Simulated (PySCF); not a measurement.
Cards and structures have been mixed up. Pair them.

Structures:
1. `c1(ccccc1)C#CC`
2. `FC(F)(C(C1=NC1)(F)F)F`
3. `CCC(C)(F)CC`
4. `n1ccc(o1)F`
5. `O=Cc1ccccc1`

Card P (geometry PBE0-D3(BJ)/def2-SVP):
* Rotational constants A, B, C: 2.683, 2.333, 1.745 GHz
* Static isotropic polarisability (wB97X-D/def2-SVPD): 74.7 au
* HOMO energy (wB97X-D/def2-SVPD): -10.62 eV
* Largest of the computed one-bond spin–spin couplings (means over like bonds) (B3LYP/pcJ-1, spin–dipole term left out for some pairs): 19F–13C -216.7, 13C–1H +132.9 (×3), 13C–1H +132.9 (×2), 13C–1H +132.4 (×6), 13C–1H +130.7 (×2), 13C–13C +42.3, 13C–13C +40.3 (×2), 13C–13C +37.1 (×2) Hz
* Point group: C1
* Lowest triplet excitation (Tamm–Dancoff) (TDA wB97X-D/def2-SVPD): 8.85 eV
* Vertical ionisation energy (ΔSCF wB97X-D/def2-SVPD): 10.79 eV

Card Q (geometry PBE0-D3(BJ)/def2-SVP):
- Rotational constants A, B, C: 2.089, 1.151, 1.014 GHz
- Static isotropic polarisability (PBE0/def2-SVPD): 55.7 au
- Lowest singlet excitation (TDDFT PBE0/def2-SVPD): 5.11 eV (243 nm, f = 0.000)
- Strongest line among the 6 lowest singlet transitions (TDDFT PBE0/def2-SVPD): S4 at 8.25 eV (150 nm, f = 0.083)
- Dipole moment (PBE0/def2-SVPD): 1.88 D
- HOMO energy (PBE0/def2-SVPD): -8.86 eV

Card R (geometry PBE0-D3(BJ)/def2-SVP):
* Rotational constants A, B, C: 9.798, 3.756, 2.715 GHz
* Static isotropic polarisability (wB97X-D/def2-SVPD): 42.6 au
* 13C chemical shifts (computed TMS as zero) by class (GIAO PBE0/pcSseg-1): 178.9 (1 C), 156.9 (1 C), 82.4 (1 C) ppm
* Lowest triplet excitation (Tamm–Dancoff) (TDA wB97X-D/def2-SVPD): 4.50 eV
* Dipole moment (wB97X-D/def2-SVPD): 2.88 D
* Point group: Cs
* Largest of the computed one-bond spin–spin couplings (means over like bonds) (B3LYP/pcJ-1): 19F–13C -362.9, 13C–1H +199.1, 13C–1H +198.2, 13C–13C +103.3, 13C–13C +59.6, 17O–15N -46.9, 17O–13C +33.7, 15N–13C +5.1 Hz

Card S (geometry PBE0-D3(BJ)/def2-SVP):
* Rotational constants A, B, C: 5.491, 0.822, 0.718 GHz
* Static isotropic polarisability (CAM-B3LYP/def2-SVPD): 110.1 au
* Lowest triplet excitation (Tamm–Dancoff) (TDA CAM-B3LYP/def2-SVPD): 3.54 eV
* Vertical ionisation energy (ΔSCF CAM-B3LYP/def2-SVPD): 8.32 eV
* Lowest singlet excitation (TDDFT CAM-B3LYP/def2-SVPD): 5.14 eV (241 nm, f = 0.000)
* Largest of the computed one-bond spin–spin couplings (means over like bonds) (B3LYP/pcJ-1, spin–dipole term left out): 13C–1H +169.9 (×2), 13C–1H +167.5, 13C–1H +166.9 (×2), 13C–1H +137.9 (×3) Hz

Card T (geometry PBE0-D3(BJ)/def2-TZVP):
* Rotational constants A, B, C: 5.298, 1.579, 1.216 GHz
* Dipole moment (B97-2/pcSseg-2): 3.44 D
* Isotropic shieldings of nuclei other than C and H, by class (GIAO B97-2/pcSseg-2): -302 (1 O) ppm
* Point group: Cs
* HOMO energy (B97-2/pcSseg-2): -7.26 eV
* 13C chemical shifts (computed TMS as zero) by class (GIAO B97-2/pcSseg-2): 197.8 (1 C), 143.2 (1 C), 141.4 (1 C), 138.0 (2 C), 135.3 (2 C) ppm

Each SMILES stands for a single optimised conformer of the isolated species, non-relativistic unless stated. Electronic properties by PySCF. NMR classes are plain means over equivalent atoms (diastereotopic ones count apart unless rotation or inversion swaps them), as if these changed places fast.

Q: Which card belongs to which structure?

A: P = 3, Q = 2, R = 4, S = 1, T = 5. What ties each card to its structure:
- 1 (card S), C9H8, monoisotopic mass 116.1 u, 9 heavy atoms: an asymmetric top with C = 0.718 GHz, the lowest such constant on the cards; polarisability 110.1 au for 62 electrons.
- 2 (card Q), C4H2F5N, monoisotopic mass 159.0 u, 10 heavy atoms: an asymmetric top with C = 1.014 GHz; polarisability 55.7 au for 78 electrons; dipole 1.88 D.
- 3 (card P), C6H13F, monoisotopic mass 104.1 u, 7 heavy atoms: point group C1; an asymmetric top with C = 1.745 GHz; polarisability 74.7 au for 58 electrons.
- 4 (card R), C3H2FNO, monoisotopic mass 87.0 u, 6 heavy atoms: 3 C in 3 classes; the least shielded carbon (178.9 ppm) is an aromatic C–F carbon; an asymmetric top with C = 2.715 GHz, the highest such constant on the cards; polarisability 42.6 au for 44 electrons; dipole 2.88 D.
- 5 (card T), C7H6O, monoisotopic mass 106.0 u, 8 heavy atoms: 7 C in 5 classes; the least shielded carbon (197.8 ppm) is an aldehyde carbon; an asymmetric top with C = 1.216 GHz; dipole 3.44 D.

Cost: 14 timed runs behind this (inputs of 8 to 20 atoms) needed 8.4 s to 8.4 min of wall time each (median 63 s), on one thread of various Arm Neoverse and Intel Xeon processors (where recorded). Of these: PBE0/pcSseg-1 NMR shielding (8 atoms), 8.4 s; PBE0-D3(BJ)/def2-SVP geometry optimisation (4 runs, 8 to 20 atoms), 22 s to 4.3 min each; B97-2/pcSseg-2 NMR shielding (14 atoms), 65 s; TDDFT PBE0/def2-SVPD (12 atoms), 94 s; TDDFT CAM-B3LYP/def2-SVPD (17 atoms), 3.5 min; PBE0-D3(BJ)/def2-TZVP geometry optimisation (14 atoms), 8.4 min. The times give a sense of scale, and aren't a controlled comparison. Some hosts were shared, so the times are rough.
